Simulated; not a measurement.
W: one input, then a changed one

The structure comes from a relaxation in the same program, started in the bcc type. Whether it is a known phase or the ground state wasn't checked. The listed cell was then made from it by scaling, straining or moving an atom.

First run: DFT, PBE, all-electron PAW with datasets made for the crystal, scalar-relativistic.

Command: `dft run input.yaml --threads 1 --pin off --max-ram 2048MiB --backend cpu --events-out ev --progress --plain --runs-dir out` The run took 15 s on 1 thread of Intel(R) Xeon(R) Platinum 8488C (Sapphire Rapids), on a shared host.

```yaml
crystal:
  lattice:
    - [-1.5803292184, 1.5803292184, 1.5922712528]
    - [1.5803292184, -1.5803292184, 1.5922712528]
    - [1.6042132872, 1.6042132872, -1.5922712528]
  atoms:
    - { symbol: W, position: [0.0, 0.0, 0.0] }
kpoints:
  mp_grid: { grid: [14, 14, 14] }
scf:
  occupations: { method: fermi_dirac, width: 0.08 }
hamiltonian:
  xc: pbe
  pseudopotentials: { kind: all_electron, datasets: crystal }
output:
  forces: true
  stress: true
  eigenvalues: true
  efg: { contact_densities: true }
```

Result: converged; pressure 0.13 GPa; no gap on the k mesh; 7 SCF iterations.

No spin–orbit coupling, which matters for the heavy atoms here.

The input is then changed:

```diff
@@ -7,5 +7,5 @@
     - { symbol: W, position: [0.0, 0.0, 0.0] }
 kpoints:
-  mp_grid: { grid: [14, 14, 14] }
+  mp_grid: { grid: [7, 7, 7] }
 scf:
   occupations: { method: fermi_dirac, width: 0.08 }
```

Problem. Predict the outcome of the changed run.

Solution. It converged; energy at zero smearing +59.9 meV/atom from the first run; pressure 0.82 GPa; no gap on the k mesh; 7 SCF iterations.

The results part of its log:

```
SCF 1 converged in 7 iterations: F = -439202.162606 eV  dr2 = 3.11e-9
  Residual-converged pass: ⟨swp⟩=3.3  Hψ=846  notcnv=0  max |occ|·‖R‖ = 3.7e-6 eV (tolerance 3.7e-6 eV)  dr2=3.76e-9  dr2_onsite=9.38e-10  max |Δocc| = 1.0e-10
  greatest PAW one-centre occupation: 0.404 electrons in one spin orbital (limit 2), on the W atom at site 0 (counted from 0), in its partial waves of l = 2
SCF converged after 7 iterations
Free energy (F): -439202.162606 eV
Harris-Foulkes:  -439202.162606 eV  (|F-HF|=1.75e-9)
Internal energy: -439202.141073 eV  (E = F + TS)
E sigma→0 (E₀):  -439202.151840 eV
Entropy (-TS):   -0.021533 eV (-21.533 meV/atom)
Past the cutoff: the bands carry plane waves up to 1.75 times it, of which those up to 1.5 times it add -0.000197 eV an atom, each by itself; the spheres take 0.000153 eV an atom off the energy for waves past 1.75 times it
By the cutoff:   a pressure is off by up to 0.006 GPa (1.2 times the spheres' own share and the shells' term, over an atom's volume, and 0.004 GPa: a bound that held against runs at twice the plane waves)
Past the cutoffs: a stress includes 0.0064 GPa for waves and charges beyond them, in addition to the slope of what the spheres take
In the spheres:  the bands' charges fall short by 2.0e-7 e at most (sound up to 1e-3), those of shells solved beside the bands by 6.1e-8 e (sound up to 5e-4)
Fermi energy:    28.618301 eV
--- Per-component energies (eV) ---
  The terms above E_closure are by the made datasets' own strengths, without shells solved beside the bands.
--- Forces (eV/Å), atoms counted from 1 ---
  atom   1  W      0.00000000     0.00000000     0.00000000
  max |Σ_I F_I| component: 9.86e-32 eV/Å
--- Stress (GPa, compression-positive) ---
        0.779241      -1.974697      -0.000000
       -1.974697       0.779241       0.000000
       -0.000000       0.000000       0.897963
  P = ⅓ Tr σ = 0.8188 GPa (8.188 kbar)
  It holds what live shells' own plane waves past their cutoff add
--- PAW observables at the nuclei: V_zz in 10²¹ V/m², potentials from the cell's mean, atoms counted from 1 ---
  atom   1  W  V_zz =    +0.633626   η = 0.5256   by run symmetry: allowed
            electrostatic potential = -14820.845266 V   contact ρ = 8817757.264468 e/Å³
--- Band table (eV; the first three rows and the last of 64) ---
  k-point 0: bands = ["19.0399", "27.2254", "27.3542", "27.4966", "30.7806", "30.7883"]
  k-point 1: bands = ["19.9441", "26.7248", "27.1038", "28.3937", "30.2770", "30.8395"]
  k-point 2: bands = ["21.8129", "25.7721", "26.7168", "30.4232", "30.8597", "31.1501"]
  k-point 63: bands = ["23.1327", "23.2475", "31.9903", "32.0003", "33.1439", "35.2375"]
```
